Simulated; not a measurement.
Candidates: hcp Cd, body-centred tetragonal In, α-phase B, hcp Be, hcp Tl. Level: HSE06 (plane waves, PAW).

The program's runs of these crystals have no spin polarisation.

Spin–orbit coupling is left out, also for the solids with elements from indium on (body-centred tetragonal In, hcp Tl); its size isn't shown.

The program's density-functional and Hartree–Fock values are scalar-relativistic unless marked +SOC, with PAW data made under PBE.

Problem. Order them by their lattice parameter c at this level, smallest first (for α-phase B, c of the hexagonal cell).

Solution. hcp Be (3.567 Å), body-centred tetragonal In (5.020 Å), hcp Tl (5.618 Å), hcp Cd (5.885 Å), α-phase B (12.495 Å)
